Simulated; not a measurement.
Input file:

```yaml
crystal:
  periodic: [false, false, false]
  atoms:
    - {symbol: Ga, position_ang: [0.000000, -0.177541, 1.298000]}
    - {symbol: P, position_ang: [0.000000, 0.970946, -0.705002]}
    - {symbol: P, position_ang: [0.000000, -0.582598, -2.112914]}
    - {symbol: H, position_ang: [0.000000, 0.347362, -3.193620]}
basis:
  gaussian: {orbitals: STO-3G}
magnetization: {spin_polarized: true, initial_magnetization: 2}
hamiltonian: {xc: {name: PBE}, pseudopotentials: {relativity: scalar}}
correlation: {method: bccd_t, electrons: all, diis_vectors: 2}
scf: {lower_state_search: light}
```

```sh
$ dft run in.yaml --threads 1 --pin off --events-out ev --progress --plain --max-ram 2393MiB
```

Output:

```
380 factors; integrals over basis functions are off by at most 4.4e-5 eV
mean field evaluation 1: about -69385.2787 eV, gradient 1.3e2 eV
mean field evaluation 2: about -69385.2436 eV, gradient 1.3e2 eV
mean field evaluation 4: about -70422.6109 eV, gradient 5.4e1 eV
mean field evaluation 8: about -70552.5697 eV, gradient 2.0e1 eV
mean field evaluation 16: about -70559.2998 eV, gradient 3.1e-1 eV
mean field evaluation 32: about -70559.8313 eV, gradient 2.0e-2 eV
mean field evaluation 64: about -70559.3240 eV, gradient 7.7e-4 eV
mean field evaluation 96: about -70558.7648 eV, gradient 1.0e-1 eV
mean field evaluation 128: about -70559.8313 eV, gradient 3.5e-2 eV
mean field evaluation 160: about -70559.8325 eV, gradient 2.0e-1 eV
...
cycle 122  -6.49362394 eV  change   -1.1e-5 eV  update   5.2e-5
cycle 123  -6.49363634 eV  change   -1.2e-5 eV  update   5.2e-5
cycle 124  -6.49364837 eV  change   -1.2e-5 eV  update   5.1e-5
cycle 125  -6.49366095 eV  change   -1.3e-5 eV  update   5.0e-5
cycle 126  -6.49367496 eV  change   -1.4e-5 eV  update   4.9e-5
cycle 127  -6.49368933 eV  change   -1.4e-5 eV  update   4.8e-5
cycle 128  -6.49370397 eV  change   -1.5e-5 eV  update   4.7e-5
cycle 129  -6.49371760 eV  change   -1.4e-5 eV  update   4.6e-5
cycle 130  -6.49372958 eV  change   -1.2e-5 eV  update   4.4e-5
cycle 131  -6.49373990 eV  change   -1.0e-5 eV  update   4.2e-5
perturbative correction -0.12528610 eV, -0.0046041794 hartree
Total energy: -70517.63636260 eV, -2591.4753377549 hartree
Relativity: scalar
```

Ran on 1 thread of Arm Neoverse V2, shared host: 49 s wall, 0.19 GiB peak host memory.
